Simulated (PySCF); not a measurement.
Consider 1-propanethiol, `CCCS` (C3H8S). Numbering: `[CH3:1][CH2:2][CH2:3][SH:4]`

These are calculated values, B3LYP-D3(BJ)/ma-def2-TZVP in PySCF (grid level 2) at geometries from PBE0-D3(BJ)/ma-def2-SVP. The prefix ma- adds one diffuse s and one diffuse p function on all atoms but H. Thermal corrections: PBE0-D3(BJ)/ma-def2-SVP frequencies, unscaled, ideal gas at 298.15 K and 1 bar, quasi-RRHO entropy.

(1) What are the vertical and the adiabatic ionisation energy for forming the radical cation?

(2) Where does the unpaired spin of the relaxed radical cation sit?

(3) What oxidation potential follows in acetonitrile (IEF-PCM), given that Fc+/Fc comes at 4.42 V absolute with this functional and basis?

(4) How far is −ε(HOMO) from the vertical value by ΔSCF?

Results:

(1) 9.12 eV vertical and 9.00 eV adiabatic, the latter with zero-point energy.

(2) S4 (thiol sulfur) 0.88 (intrinsic atomic orbital populations).

(3) In the gas phase ΔG of oxidation is 8.978 eV, and solvation is -13.2 kJ/mol for the parent and -253.8 kJ/mol for the product, so the absolute potential is 6.48 V, or 2.06 V against Fc+/Fc. Fc+/Fc in acetonitrile, 4.42 V, is B3LYP-D3(BJ)/ma-def2-TZVP on PBE0-D3(BJ)/def2-SVP structures with GFN2-xTB thermal terms (carried over from another solvent by the shift found with PBE0). Benchmark calculations put it near 5.0 V in acetonitrile and DMSO, so it is about 0.6 V low, and the value against it can read up to that much too high. The solvent is electrostatics only, on gas-phase structures; the absolute scale refers to an electron at rest in vacuum.

(4) −ε(HOMO) = 6.55 eV, which is 2.57 eV below the ΔSCF value.

Run time: the PySCF run behind this (12 atoms in its input) took 19 min on one thread of Arm Neoverse V2, with a peak memory of 0.68 GiB. The host was shared with other jobs, which can slow a run.
